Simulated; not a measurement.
A CCSD(T) single point on `ClC1CO1`.

```yaml
crystal:
  periodic: [false, false, false]
  atoms:
    - {symbol: Cl, position_ang: [-2.030399, 0.542991, -0.035264]}
    - {symbol: C, position_ang: [-0.390852, 0.144111, -0.517557]}
    - {symbol: C, position_ang: [0.620599, -0.130095, 0.487780]}
    - {symbol: O, position_ang: [0.028280, -1.158591, -0.310709]}
    - {symbol: H, position_ang: [-0.154505, 0.587727, -1.478749]}
    - {symbol: H, position_ang: [0.321925, -0.131130, 1.531356]}
    - {symbol: H, position_ang: [1.666150, 0.076987, 0.277543]}
basis:
  gaussian: {orbitals: def2-TZVPP}
correlation: {method: ccsd_t}
output: {orbitals: {seedname: orbitals}}
```

```sh
$ dft run in.yaml --threads 4 --pin off --events-out ev --progress --plain
```

Log, shortened:

```
Functional definition: HF
1072 factors; integrals over basis functions are off by at most 1.0e-3 eV
mean field evaluation 1: about -16647.3742 eV, gradient 2.9e1 eV
mean field evaluation 2: about -16647.6336 eV, gradient 2.9e1 eV
mean field evaluation 4: about -16649.6084 eV, gradient 4.0e0 eV
mean field evaluation 8: about -16649.6588 eV, gradient 3.0e-1 eV
mean field -16649.65931085 eV, -611.8636941293 hartree, gradient 1.7e-6 eV, S^2 0.000000; 0 other end points of the search recorded, 0 dependent functions left out
8 core orbitals not correlated: weight in the atoms' cores, before any rotation towards them, 1.000 or more for the frozen orbitals, at most 0.000 for the correlated occupied ones
reference -16649.65931085 eV, -611.8636941293 hartree; 12, 12 occupied and 157, 157 virtual orbitals, 1072 factors
second order -20.51161789 eV of doubles, -0.00000000 eV of singles
cycle   1  -20.65542390 eV  change   -1.4e-1 eV  update   9.7e-2
cycle   2  -21.15842804 eV  change   -5.0e-1 eV  update   2.9e-2
cycle   3  -21.27366202 eV  change   -1.2e-1 eV  update   1.4e-2
cycle   4  -21.26424129 eV  change    9.4e-3 eV  update   3.1e-3
cycle   5  -21.26417911 eV  change    6.2e-5 eV  update   1.7e-3
cycle   6  -21.26512791 eV  change   -9.5e-4 eV  update   5.9e-4
cycle   7  -21.26484829 eV  change    2.8e-4 eV  update   2.8e-4
cycle   8  -21.26480556 eV  change    4.3e-5 eV  update   7.6e-5
cycle   9  -21.26481489 eV  change   -9.3e-6 eV  update   2.8e-5
perturbative correction -0.92764109 eV, -0.0340901814 hartree
Total energy: -16671.85176683 eV, -612.6792518440 hartree
```

Run time 25 s (4 threads of a server CPU on a shared host); peak host memory 1.7 GiB.

MP2 recovers 92.4 % of the CCSD(T) correlation energy and the triples give 4.2 %; T1 = 0.0113.
